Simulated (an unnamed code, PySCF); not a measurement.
Pair of molecules: C2H4 (SMILES C=C) (first 6 atoms) with C2H4 (SMILES C=C); geometry from B3LYP-D3(BJ)/def2-TZVP.
(charge 0, multiplicity 1):
```json
[
 {"atom": "C", "x (Å)": "0.7226", "y (Å)": "0.1054", "z (Å)": "0.5433"},
 {"atom": "C", "x (Å)": "-0.5615", "y (Å)": "-0.2180", "z (Å)": "0.4987"},
 {"atom": "H", "x (Å)": "1.3121", "y (Å)": "0.2184", "z (Å)": "-0.3585"},
 {"atom": "H", "x (Å)": "1.2377", "y (Å)": "0.2709", "z (Å)": "1.4817"},
 {"atom": "H", "x (Å)": "-1.1537", "y (Å)": "-0.3316", "z (Å)": "1.3985"},
 {"atom": "H", "x (Å)": "-1.0740", "y (Å)": "-0.3826", "z (Å)": "-0.4415"},
 {"atom": "C", "x (Å)": "-0.2415", "y (Å)": "0.6980", "z (Å)": "4.2529"},
 {"atom": "C", "x (Å)": "0.0812", "y (Å)": "-0.5859", "z (Å)": "4.3049"},
 {"atom": "H", "x (Å)": "-0.3414", "y (Å)": "1.2242", "z (Å)": "3.3113"},
 {"atom": "H", "x (Å)": "-0.4193", "y (Å)": "1.2765", "z (Å)": "5.1515"},
 {"atom": "H", "x (Å)": "0.1804", "y (Å)": "-1.1095", "z (Å)": "5.2482"},
 {"atom": "H", "x (Å)": "0.2595", "y (Å)": "-1.1671", "z (Å)": "3.4083"}
]
```

Monomers are frozen at their geometry in the pair; levels with a basis set take the counterpoise correction. Rows marked so take none.

Rows in 3-21G, 6-31G* carry no dispersion term and start afresh at each structure (6-31G* with six Cartesian d functions).

The values were computed with the unnamed code (Gaussian orbitals); PySCF for 3-21G rows, 6-31G* rows, the dispersion terms.

### Question
One of these levels gives -1.33 kcal/mol for the interaction energy. Which?
A. HF/3-21G (no counterpoise)
B. B3LYP-D4/def2-TZVPPD
C. B3LYP/6-31G*
D. M06-2X/6-31G* (no counterpoise)

### Answer
B, B3LYP-D4/def2-TZVPPD. The others give -0.41 (HF/3-21G (no counterpoise)), 0.35 (B3LYP/6-31G*), -2.03 (M06-2X/6-31G* (no counterpoise))

The unnamed code is an electronic-structure program.
